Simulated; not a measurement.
Debugging a composite energy at a relaxed geometry of FH (the DFT code, driven from Python).

Script `composite_fh.py`:
```python
# -*- coding: utf-8 -*-
"""Relax FH cheaply, then refine its energy."""

import itertools

import dft as az
from ase import Atoms
from ase.data import atomic_numbers, covalent_radii
import numpy as np

config = {
    "basis": "def2-SVP",
    "functional": "r2SCAN",
    "dispersion": "d4",
}

atoms = Atoms(["H", "F"], positions=[
    (0.0, 0.0, 0.0),
    (0.0, 0.0, 0.935),
])
fh = az.Crystal.molecule_from_ase(atoms)

job = fh.calculation()
job = job.basis(gaussian=config["basis"])
job = job.functional(config["functional"], dispersion=config["dispersion"])
job = job.hubbard("H", "p", u_eff=4.0)
symbols = [site.symbol for site in fh.cartesian_sites]
start = np.array([site.position_ang for site in fh.cartesian_sites], dtype=float)
data = job.relax(force_tolerance=0.01, max_steps=30).run(threads=1, pin="off").report
end = np.array(data["positions_ang"])
# pairs closer than 1.2 times the sum of covalent radii, before or after
radius = [covalent_radii[atomic_numbers[s]] for s in symbols]
span = lambda where, i, j: np.linalg.norm(where[i] - where[j])
bonded = [(i, j) for i, j in itertools.combinations(range(len(symbols)), 2) if min(span(start, i, j), span(end, i, j)) < 1.2 * (radius[i] + radius[j])]
print("pair        before    after (A)")
for i, j in bonded:
    print(f"{symbols[i]}{i}-{symbols[j]}{j}".ljust(10), f"{span(start, i, j):8.4f} {span(end, i, j):8.4f}")

minimum = az.Crystal.molecule()
for symbol, place in zip(symbols, end):
    minimum = minimum.atom(symbol, place.tolist())
at_minimum = minimum.calculation()
# MP2 extrapolated to the basis limit, plus the small-basis difference CCSD(T) - MP2
level = lambda method, basis: at_minimum.basis(gaussian=basis).correlation(method).run(threads=1, pin="off").report
small, large, cluster = level("mp2", "cc-pVDZ"), level("mp2", "cc-pVTZ"), level("ccsd_t", "cc-pVDZ")
corr = lambda each: (each["free_energy_ev"] - each["reference_energy_ev"]) / 27.211386246
mp2_limit = (27 * corr(large) - 8 * corr(small)) / 19
pieces = {"HF / cc-pVTZ": large["reference_energy_ev"] / 27.211386246, "MP2 correlation, DZ-TZ limit": mp2_limit, "CCSD(T) - MP2 / cc-pVDZ": corr(cluster) - corr(small)}
for name, value in pieces.items():
    print(f"{name:32s} {value:14.6f} Ha")
print(f"{'sum':32s} {sum(pieces.values()):14.6f} Ha")
print("T1 diagnostic", round(cluster["correlation"]["coupled_cluster"]["t1_diagnostic"], 4))
```

```console
$ python composite_fh.py
Traceback (most recent call last):
  File "composite_fh.py", line 29, in <module>
    data = job.relax(force_tolerance=0.01, max_steps=30).run(threads=1, pin="off").report
           ~~~~~~~~~~~~~~~~~~~~~~~~~~~~~~~~~~~~~~~~~~~~~~~~~^^^^^^^^^^^^^^^^^^^^^^
  ...
dft.RefusalError: invalid value for `basis.gaussian`: such a run doesn't read hamiltonian.hubbard; remove what it names
```
(Library frames cut from the traceback.)

What is wrong, and how is it mended?

The fault: a Hubbard U isn't read in a Gaussian basis. The cap on steps that the faulty run carried goes too. Mended:

```diff
--- before
+++ after
@@ -25,6 +25,5 @@
 job = job.functional(config["functional"], dispersion=config["dispersion"])
-job = job.hubbard("H", "p", u_eff=4.0)
 symbols = [site.symbol for site in fh.cartesian_sites]
 start = np.array([site.position_ang for site in fh.cartesian_sites], dtype=float)
-data = job.relax(force_tolerance=0.01, max_steps=30).run(threads=1, pin="off").report
+data = job.relax(force_tolerance=0.01).run(threads=1, pin="off").report
 end = np.array(data["positions_ang"])
```

After the fix:

```console
$ python composite_fh.py
pair        before    after (A)
H0-F1        0.9350   0.9230
HF / cc-pVTZ                        -100.057692 Ha
MP2 correlation, DZ-TZ limit          -0.301613 Ha
CCSD(T) - MP2 / cc-pVDZ               -0.007112 Ha
sum                                 -100.366417 Ha
T1 diagnostic 0.0057
```

What to keep in mind:
- Total energies depend on the basis set; only differences at equal settings carry meaning.
- The sum leaves out core correlation, relativity, the Hartree-Fock basis error and zero-point energy; a DZ-TZ extrapolation is rough.
- Inner cores stay frozen, so this is valence correlation.
- An extrapolation from small basis sets is rough.
- Timing: 2 s on 1 thread of Arm Neoverse V1, with other jobs on the host, peak memory 0.16 GiB.
